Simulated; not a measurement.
A run for the program: R-CAM-B3LYP/def2-TZVPP on BF, 2S+1 = 1, a spin state set in the input, which need not be the lowest, a point of a bond scan (R = 1.268 Å).

Input:
```yaml
crystal:
  periodic: [false, false, false]
  atoms:
    - {symbol: B, position_ang: [0.00000000, 0.00000000, 0.00000000]}
    - {symbol: F, position_ang: [0.00000000, 0.00000000, 1.26814400]}
basis:
  gaussian:
    orbitals: def2-TZVPP
    pivot_positions_ang: [[0.00000000, 0.00000000, 0.00000000], [0.00000000, 0.00000000, 1.26814400]]
hamiltonian:
  xc: {name: CAM-B3LYP}
output: {forces: true, orbitals: {seedname: ./end}}
```

Output:

```
Functional definition: CAM-B3LYP
[...]
integrals: 0.01 GiB planned
325 factors; their error is unknown
integrals: 0.04 GiB planned
95 factors; integrals over basis functions are off by at most 1.7e-5 eV
mean field: 0.11 GiB planned
mean field evaluation 1: about -3391.6171 eV, gradient 2.7e1 eV
mean field evaluation 2: about -3390.6640 eV, gradient 4.0e1 eV
mean field evaluation 4: about -3392.6485 eV, gradient 3.2e-1 eV
mean field evaluation 8: about -3392.6595 eV, gradient 9.3e-4 eV
mean field -3392.65946285 eV, -124.6779356325 hartree, gradient 1.5e-5 eV, S^2 0.000000; 0 other end points of the search recorded, 0 dependent functions left out
the calculation of the forces begins
reference -3392.65954270 eV, -124.6779385670 hartree; 7, 7 occupied and 55, 55 virtual orbitals, 325 factors
Total energy: -3392.65954270 eV, -124.6779385670 hartree
Atom 0 at     0.000000     0.000000     0.000000 Å, force    -0.000000    -0.000000     0.415248 eV/Å
Atom 1 at     0.000000     0.000000     1.268144 Å, force     0.000000     0.000000    -0.415248 eV/Å
Dipole moment:    -0.000000     0.000000     0.199879 e Å
```

Self-consistency was reached.

Cost: roughly 0.7 core-seconds.
